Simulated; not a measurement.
Input file for the program: U-CCSD(T)/def2-TZVPP on OH, 2S+1 = 2, a spin state set in the input, which need not be the lowest, a point of a bond scan (R = 0.975 Å).

Input:
```yaml
crystal:
  periodic: [false, false, false]
  atoms:
    - {symbol: H, position_ang: [0.00000000, 0.00000000, 0.00000000]}
    - {symbol: O, position_ang: [0.00000000, 0.00000000, 0.97469300]}
basis:
  gaussian:
    orbitals: def2-TZVPP
    pivot_positions_ang: [[0.00000000, 0.00000000, 0.00000000], [0.00000000, 0.00000000, 0.97469300]]
magnetization: {spin_polarized: true, initial_magnetization: 1}
correlation: {method: ccsd_t, electrons: valence}
output: {orbitals: {seedname: ./end}}
```

Output:

```
Functional definition: HF
[...]
integrals: 0.02 GiB planned
302 factors; integrals over basis functions are off by at most 2.6e-4 eV
mean field: 0.06 GiB planned
mean field evaluation 1: about -2051.8827 eV, gradient 1.2e1 eV
mean field evaluation 2: about -2051.8827 eV, gradient 1.2e1 eV
mean field evaluation 4: about -2052.3740 eV, gradient 1.3e0 eV
mean field evaluation 8: about -2052.3815 eV, gradient 1.2e-3 eV
mean field evaluation 16: about -2050.6298 eV, gradient 1.7e1 eV
mean field evaluation 32: about -2052.3815 eV, gradient 1.3e-2 eV
mean field -2052.38147153 eV, -75.4236279247 hartree, gradient 1.4e-6 eV, S^2 0.756466; 2 other end points of the search recorded, 0 dependent functions left out
1 core orbitals not correlated
reference -2052.38147153 eV, -75.4236279247 hartree; 4, 3 occupied and 40, 41 virtual orbitals, 302 factors
second order -5.40841645 eV of doubles, -0.00000000 eV of singles
coupled cluster: 0.09 GiB planned
cycle   1  -5.66185616 eV  change   -2.5e-1 eV  update   3.4e-2
cycle   2  -5.77285903 eV  change   -1.1e-1 eV  update   1.1e-2
cycle   3  -5.79067412 eV  change   -1.8e-2 eV  update   4.5e-3
cycle   4  -5.78995586 eV  change    7.2e-4 eV  update   1.7e-3
cycle   5  -5.79051937 eV  change   -5.6e-4 eV  update   7.2e-4
cycle   6  -5.79083456 eV  change   -3.2e-4 eV  update   2.3e-4
cycle   7  -5.79082461 eV  change    9.9e-6 eV  update   7.3e-5
cycle   8  -5.79082219 eV  change    2.4e-6 eV  update   2.7e-5
cycle   9  -5.79081726 eV  change    4.9e-6 eV  update   9.6e-6
cycle  10  -5.79081979 eV  change   -2.5e-6 eV  update   2.6e-6
perturbative correction -0.13767968 eV, -0.0050596348 hartree
Total energy: -2058.30997100 eV, -75.6414962615 hartree
```

The calculation finished and met its thresholds.

Cost: about 1.9 core-seconds (a rough figure).
